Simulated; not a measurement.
`C=CCN` + `F[C](F)F`• → `C=CC[NH]`• + `FC(F)F`  (hydrogen abstraction from the N–H bond)

Program: an electronic-structure code. Geometries: PBE0-D4/def2-TZVP. ΔE: electronic, gas phase. CCSD(T)/CBS is the MP2 limit (def2-TZVPP, def2-QZVPP) plus CCSD(T) − MP2 in def2-TZVPP, frozen cores. This one scheme is used for every species. Functionals use def2-TZVPP. HSE06 is defined as in plane-wave codes. No spin–orbit coupling; open shells (•) take unrestricted orbitals. Each species was taken in one conformer, which may not be the lowest.

```
             level  ΔE (kcal/mol)  difference from CCSD(T)/CBS
         revPBE-D4           -4.8                          1.7
           BLYP-D4           -5.7                          0.8
         r2SCAN-D4           -6.1                          0.4
        r2SCANh-D4           -6.3                          0.2
          HSE06-D4           -5.6                          0.9
          BHLYP-D4           -8.8                         -2.3
           ωB97M-V           -7.2                         -0.7
          PBE-QIDH           -5.7                          0.8
               PBE           -4.5                          2.0
              BLYP           -6.0                          0.5
       HF/def2-SVP          -13.2                         -6.7
     CCSD/def2-SVP           -7.8                         -1.3
SCS-MP2/def2-TZVPP           -5.6                          0.9
   CCSD/def2-TZVPP           -8.1                         -1.6
    MP2/def2-QZVPP           -2.7                          3.8
    CCSD/CBS(def2)           -7.3                         -0.8
       CCSD(T)/CBS           -6.5                            0
```

Largest T1 diagnostic among the species: 0.015.

From BLYP to BHLYP (50 % exact exchange), in def2-TZVPP and without D4, ΔE moves by −2.9 kcal/mol. In def2-TZVPP, CCSD(T) changes the Hartree–Fock value by +5.2 kcal/mol (the triples alone add +0.7 kcal/mol) and MP2 changes it by +9.3 kcal/mol. At CCSD(T), def2-SVP lies −0.7 kcal/mol from the extrapolated value and def2-TZVPP −0.8 kcal/mol.

CCSD(T)/CBS has its own doubt, a few kJ/mol and more with outer-core shells, so smaller differences from it don't rank the levels.

Wall times of runs on species here (4 to 11 atoms): BLYP-D4/def2-TZVPP single point (4 runs), 0.6 to 1.5 s each on 2 to 4 threads; PBE0-D4/def2-TZVPP single point (4 runs), 0.65 to 3.1 s each on 2 to 4 threads; HSE06-D4/def2-TZVPP single point (2 runs), 1.9 to 2.4 s each on 2 threads; B97M-V/def2-TZVPP single point (4 runs), 2.5 to 6 s each on 2 to 4 threads; MP2/def2-QZVPP single point (3 runs), 6.5 to 21 s each on 2 to 4 threads; CCSD(T)/def2-QZVPP single point, 44 s on 4 threads. They ran on Arm Neoverse V2 or Intel Xeon Platinum 8488C (where recorded). Some hosts were shared with other jobs. The program was a development build.
